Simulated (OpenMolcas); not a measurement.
# BNH4 (SMILES BN) at 6 levels

Wanted: a comparison of 6 runs (HF/def2-TZVPP, B3LYP/6-31G*, B2PLYP/def2-TZVPP, B3LYP/def2-TZVPP, M06-2X/def2-TZVPP, M06-L/def2-TZVPP) of BNH4. 

The calculation is run with OpenMolcas 26.06.

1 further run of the same task is left out (set aside as unsound or not needed).

**1. The structure to begin with**

BNH4 has 6 atoms, charge 0, and is taken as a singlet. SMILES: `BN`. The shape is that of a PBE0-D4/def2-TZVP optimisation.

Bond lengths: B1–N2 1.385 Å, B1–H3 1.197 Å, B1–H4 1.197 Å, N2–H5 1.006 Å, N2–H6 1.006 Å. Angles: B1–N2–H5 123.2°, B1–N2–H6 123.2°, N2–B1–H3 119.0°, N2–B1–H4 119.0°, H5–N2–H6 113.5°, H3–B1–H4 122.0°.

**2. Energy and forces at HF/def2-TZVPP (run 1)**

mol.input reads:

```
&GATEWAY
BasLib=$CurrDir
Coord
6
angstrom
B       -0.128200      -0.679600      -0.025600
N        0.146100       0.677400       0.010800
H        0.225800      -1.368000       0.887500
H       -0.712000      -1.128700      -0.969200
H       -0.121600       1.313700      -0.720800
H        0.632000       1.121400       0.771300
Basis=def2-TZVPP
Group=NoSym
&SEWARD
&SCF
Thresholds=1e-10 1e-07 1e-07 1e-05
PrOrbitals=1 1
&ALASKA
```

The basis set def2-TZVPP is read from a file made from the Basis Set Exchange's data (not shown).

Run with:

```
$ export MOLCAS_MEM=1860
$ pymolcas mol.input > mol.log
```

Output:

```text
--- Start Module: gateway ---
[...]
--- Stop Module: gateway /rc=_RC_ALL_IS_WELL_ ---
[...]
      Basis functions          118
[...]
--- Start Module: scf ---
[...]
       Convergence after  11 Iterations
[...]
::    Total SCF energy                                -81.5296717671
[...]
      Total spin, S                                     0.0000000000
[...]
      Total electronic charge=   16.000000
      Total            charge=   -0.000000
[...]
      Dipole Moment (debye):
      Origin of the operator (angstrom)=    0.0227    0.0669   -0.0056
                   X=  3.4168E-01               Y=  1.6919E+00               Z=  4.5308E-02           Total=  1.7266E+00
      Quadrupole Moment (debye*angstrom):
[...]
--- Stop Module: scf /rc=_RC_ALL_IS_WELL_ ---
[...]
--- Start Module: alaska ---
[...]
 *              Molecular gradients               *
 **************************************************
  Irreducible representation: a
 ------------------------------------------------------------------------------------------
                              X                       Y                       Z
 ------------------------------------------------------------------------------------------
  B1                2.91912817733886E-04    1.53691229275665E-03    2.72954538544368E-05
  N2               -3.13123709120477E-03   -1.57112261170300E-02   -3.52059654226702E-04
  H3                1.20077694122545E-03   -6.64018834636959E-04    2.49618324310252E-03
  H4               -1.32710023257765E-03   -1.79727510629668E-05   -2.50673402257218E-03
  H5               -3.70549636937323E-03    8.77211728019511E-03   -1.01135305133271E-02
  H6                6.67114393419932E-03    6.08418812977662E-03    1.04488454931739E-02
 ------------------------------------------------------------------------------------------
[...]
```

Run time: 18 s. Hardware: 1 thread of Arm Neoverse V1, shared host; peak memory 0.74 GiB.

**3. Energy and forces at B3LYP/6-31G(d) (spherical functions) (run 2)**

mol.inp reads:

```
&GATEWAY
  BASLIB=$CurrDir
  COORD
  6
  angstrom
  B       -0.128200      -0.679600      -0.025600
  N        0.146100       0.677400       0.010800
  H        0.225800      -1.368000       0.887500
  H       -0.712000      -1.128700      -0.969200
  H       -0.121600       1.313700      -0.720800
  H        0.632000       1.121400       0.771300
  BASIS=6-31Gs
  GROUP=NoSym

&SEWARD
  GRIDINPUT
  Grid=UltraFine
  End of Grid

&SCF
  KSDFT=B3LYP
  THRESHOLDS=1e-10 1e-07 1e-07 1e-05
  PRORBITALS=0

&ALASKA
```

The basis set 6-31G* is read from a file made from the Basis Set Exchange's data (not shown).

Run with:

```
$ export MOLCAS_MEM=1860
$ pymolcas mol.inp > mol.log
```

Output:

```text
--- Start Module: gateway ---
[...]
--- Stop Module: gateway /rc=_RC_ALL_IS_WELL_ ---
[...]
      Basis functions           36
[...]
--- Start Module: scf ---
[...]
       Convergence after  12 Iterations
[...]
::    Total KS-DFT energy                             -82.0376598935
[...]
      Total spin, S                                     0.0000000000
[...]
      Total electronic charge=   16.000000
      Total            charge=   -0.000000
[...]
      Dipole Moment (debye):
      Origin of the operator (angstrom)=    0.0227    0.0669   -0.0056
                   X=  4.2476E-01               Y=  2.1029E+00               Z=  5.6348E-02           Total=  2.1461E+00
      Quadrupole Moment (debye*angstrom):
[...]
--- Stop Module: scf /rc=_RC_ALL_IS_WELL_ ---
[...]
--- Start Module: alaska ---
[...]
 *              Molecular gradients               *
 **************************************************
  Irreducible representation: a
 ------------------------------------------------------------------------------------------
                              X                       Y                       Z
 ------------------------------------------------------------------------------------------
  B1                1.30837659971705E-03    6.55565885672349E-03    1.61998420352277E-04
  N2               -1.75472356787720E-04   -1.07066983896420E-03    3.96838958842960E-05
  H3                1.24043306674038E-05    1.65441276480660E-04   -4.21899619034161E-05
  H4                6.26352078911818E-05    1.54399273006867E-04    5.89446651837466E-05
  H5                1.14001604166125E-03   -3.32672828191249E-03    3.33502415622000E-03
  H6               -2.34795982314817E-03   -2.47810128532411E-03   -3.55346117573951E-03
 ------------------------------------------------------------------------------------------
[...]
```

Run time: 9.9 s. Hardware: 1 thread of Arm Neoverse V1, shared host; peak memory 0.37 GiB.

**4. A single-point energy at B2PLYP/def2-TZVPP (run 3)**

mol.inp reads:

```
&GATEWAY
  BasLib = $CurrDir
  Coord
  6
  angstrom
  B       -0.128200      -0.679600      -0.025600
  N        0.146100       0.677400       0.010800
  H        0.225800      -1.368000       0.887500
  H       -0.712000      -1.128700      -0.969200
  H       -0.121600       1.313700      -0.720800
  H        0.632000       1.121400       0.771300
  Basis = def2-TZVPP
  Group = NoSym

&SEWARD
  GridInput
  Grid=UltraFine
  End of Grid

&SCF
  KSDFT = B2PLYP_SCF
  Thresholds = 1e-10 1e-07 1e-07 1e-05
  PrOrbitals = 1 1

&MBPT2
  Frozen = 2
```

The basis set def2-TZVPP is read from a file made from the Basis Set Exchange's data (not shown).

Run with:

```
$ export MOLCAS_MEM=1860
$ pymolcas mol.inp > mol.log
```

Output:

```text
--- Start Module: gateway ---
[...]
--- Stop Module: gateway /rc=_RC_ALL_IS_WELL_ ---
[...]
      Basis functions          118
[...]
--- Start Module: scf ---
[...]
       Convergence after  11 Iterations
[...]
::    Total KS-DFT energy                             -81.8918580722
[...]
      Total spin, S                                     0.0000000000
[...]
      Total electronic charge=   16.000000
      Total            charge=   -0.000000
[...]
      Dipole Moment (debye):
      Origin of the operator (angstrom)=    0.0227    0.0669   -0.0056
                   X=  3.6675E-01               Y=  1.8158E+00               Z=  4.8634E-02           Total=  1.8531E+00
      Quadrupole Moment (debye*angstrom):
[...]
--- Stop Module: scf /rc=_RC_ALL_IS_WELL_ ---
[...]
--- Start Module: mbpt2 ---
[...]
 ###    WARNING: MP2 implementation intended for RHF references only         ###
 ###############################################################################
MBPT2 WARNING: Reference function according to RunFile:KS-DFT
I'll assume you know what you're doing and continue
WARNING!
Default frozen orbitals as non valence orbitals is overwritten by user input.
Default values:   2
[...]
       Reference weight ( Cref**2 )         =        0.86815
::    Total MBPT2 energy                              -82.2860304411
[...]
      Total MBPT2 calculations                           0.61      0.66
--- Stop Module: mbpt2 /rc=_RC_ALL_IS_WELL_ ---
[...]
```

Run time: 37 s. Hardware: 1 thread of Arm Neoverse V1, shared host; peak memory 0.74 GiB.

Runs 4 to 5 aren't shown in full; the table further down has their settings and results.

**5. Energy and gradient at M06-L/def2-TZVPP (run 6)**

input.xyz reads:

```xyz
6

B     -0.128200    -0.679600    -0.025600
N      0.146100     0.677400     0.010800
H      0.225800    -1.368000     0.887500
H     -0.712000    -1.128700    -0.969200
H     -0.121600     1.313700    -0.720800
H      0.632000     1.121400     0.771300
```

job.inp reads:

```
* BH4N Kohn-Sham DFT
>>> EXPORT MOLCAS_PRINT=2

&GATEWAY
  BasLib=$CurrDir
  Coord=input.xyz
  Basis=def2-TZVPP
  Group=NoSym

&SEWARD
  GridInput
  Grid=UltraFine
  End of Grid

&SCF
  KSDFT=M06L
  Thresholds=1e-10 1e-07 1e-07 1e-05
  PrOrbitals=1 2

&ALASKA
```

The basis set def2-TZVPP is read from a file made from the Basis Set Exchange's data (not shown).

Run with:

```
$ export MOLCAS_MEM=1860
$ pymolcas job.inp > job.log
```

Output:

```text
--- Start Module: gateway ---
[...]
--- Stop Module: gateway /rc=_RC_ALL_IS_WELL_ ---
[...]
      Basis functions          118
[...]
--- Start Module: scf ---
[...]
       Convergence after  15 Iterations
[...]
::    Total KS-DFT energy                             -82.0617421236
[...]
      Total spin, S                                     0.0000000000
[...]
      Total electronic charge=   16.000000
      Total            charge=   -0.000000
[...]
      Dipole Moment (debye):
      Origin of the operator (angstrom)=    0.0227    0.0669   -0.0056
                   X=  4.0390E-01               Y=  1.9995E+00               Z=  5.3568E-02           Total=  2.0406E+00
      Quadrupole Moment (debye*angstrom):
[...]
--- Stop Module: scf /rc=_RC_ALL_IS_WELL_ ---
[...]
--- Start Module: alaska ---
[...]
 *              Molecular gradients               *
 **************************************************
  Irreducible representation: a
 ------------------------------------------------------------------------------------------
                              X                       Y                       Z
 ------------------------------------------------------------------------------------------
  B1                6.10697208047517E-04    3.10319636365008E-03    7.02081047795067E-05
  N2               -1.69821997872965E-05   -2.84871225847638E-04    5.86476290030530E-05
  H3                1.35820447556623E-03   -2.39341768607026E-03    3.40865483176422E-03
  H4               -2.13500341742878E-03   -1.50069046911638E-03   -3.50558590052441E-03
  H5               -1.22250323357220E-03    8.93139021120870E-04   -2.62620105641309E-03
  H6                1.40558716716410E-03    1.82643996239351E-04    2.59427639136067E-03
 ------------------------------------------------------------------------------------------
[...]
```

Run time: 74 s. Hardware: 1 thread of Arm Neoverse V1, shared host; peak memory 0.74 GiB.

**6. All runs side by side**

```csv
run,level,integration grid,task,energy (Eh),dipole moment (D),HOMO energy (eV),LUMO energy (eV),wall time
1,HF/def2-TZVPP,–,gradient,-81.529672,1.73,-11.98,3.29,18 s
2,B3LYP/6-31G* (spherical functions),UltraFine,gradient,-82.037660,2.15,-8.04,0.71,9.9 s
3,B2PLYP/def2-TZVPP,UltraFine,energy,-81.998285,1.85,-9.88,1.44,37 s
4,B3LYP/def2-TZVPP,UltraFine,gradient,-82.083833,1.96,-8.44,-0.02,44 s
5,M06-2X/def2-TZVPP,UltraFine,gradient,-82.031932,1.85,-10.08,1.09,58 s
6,M06-L/def2-TZVPP,UltraFine,gradient,-82.061742,2.04,-7.52,-0.28,74 s
```

**7. Summary of results**

```
                       quantity         value
            run 6: total energy  -82.06174 Eh
           run 6: dipole moment        2.04 D
             run 6: HOMO energy      -7.52 eV
             run 6: LUMO energy      -0.28 eV
           run 6: HOMO–LUMO gap       7.24 eV
run 6: largest force on an atom    0.225 eV/Å
```

In words: The dipole moment (its size) runs from 1.73 D (HF/def2-TZVPP) to 2.15 D (B3LYP/6-31G*). The two ends differ in method and basis. The HOMO–LUMO gap runs from 7.24 eV (M06-L/def2-TZVPP) to 15.27 eV (HF/def2-TZVPP). Exact exchange widens orbital gaps. For B2PLYP the log adds the whole second-order term; the table takes 0.27 of it, as the functional is defined. Totals of different functionals can't be ranked against each other. All runs together took 4 min, the longest 74 s.
